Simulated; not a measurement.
A run for the program: R-CCSD(T)/aug-cc-pVDZ on CH4 (SMILES C).

Input:
```yaml
crystal:
  periodic: [false, false, false]
  atoms:
    - {symbol: C, position_ang: [0.04221449, -0.11211833, 0.06518686]}
    - {symbol: H, position_ang: [-0.06439398, -1.09325900, 0.52546081]}
    - {symbol: H, position_ang: [0.07891513, -0.21940730, -1.01807791]}
    - {symbol: H, position_ang: [-0.80741849, 0.51078816, 0.34105329]}
    - {symbol: H, position_ang: [0.96164519, 0.35402960, 0.41628357]}
basis:
  gaussian:
    orbitals: aug-cc-pVDZ
magnetization: {spin_polarized: false}
correlation: {method: ccsd_t, electrons: outside_noble_gas}
scf: {lower_state_search: off}
```

Problem. What total energy does the run end on?

Solution. -40.3953 hartree (reference determinant -40.1996, T1 diagnostic 0.007).
